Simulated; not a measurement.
Program: an electronic-structure code. Geometries: PBE0-D4/def2-TZVP. ΔE: electronic, gas phase. CCSD(T)/CBS is the MP2 limit (def2-TZVPP, def2-QZVPP) plus CCSD(T) − MP2 in def2-TZVPP, frozen cores. This one scheme is used for every species. Functionals use def2-TZVPP. HSE06 is defined as in plane-wave codes. One conformer a species, not always the lowest.

Reaction (formal hydrolysis of a C–N bond): `CCC(C)N` + H₂O → `CCC(C)O` + NH₃

```csv
level,ΔE (kJ/mol)
PBE-D4,2.7
PBE,0.2
BLYP,-4.6
r2SCAN,-0.9
HSE06,2.0
MP2/def2-SVP,5.8
SCS-MP2/def2-TZVPP,5.1
HF/CBS(def2),-3.1
```

Task: What does CCSD(T)/CBS give? (Estimate.)

Result: Computed: +6.6 kJ/mol. The listed levels differ from it by -3.9, -6.4, -11.2, -7.5, -4.6, -0.8, -1.5, -9.7 kJ/mol.

Task: What do rigid-rotor, harmonic-oscillator terms from PBE0-D4/def2-TZVP frequencies (298.15 K, 1 bar) make of the CCSD(T)/CBS value? (An estimate is asked.)

Result: The calculation gave: ΔZPE = +0.6 kJ/mol, ΔH = +7.0 kJ/mol, ΔS = 2 J/(mol·K), ΔG = +6.4 kJ/mol.

Largest T1 diagnostic among the species: 0.009.

In def2-TZVPP, CCSD(T) changes the Hartree–Fock value by +8.1 kJ/mol (the triples alone add +0.6 kJ/mol) and MP2 changes it by +11.8 kJ/mol. At CCSD(T), def2-SVP lies −3.8 kJ/mol from the extrapolated value and def2-TZVPP −2.0 kJ/mol.

CCSD(T)/CBS has its own doubt, a few kJ/mol and more with outer-core shells, so smaller differences from it don't rank the levels.

Wall times of runs on species here (3 to 16 atoms): PBE0-D4/def2-TZVPP single point (4 runs), 0.2 to 3.7 s each; CCSD(T)/def2-TZVPP single point (4 runs), 0.3 s to 11 min each. They ran on 2 to 4 threads of various AMD EPYC and Intel Xeon processors (where recorded). Some hosts were shared, and the program was a development build.
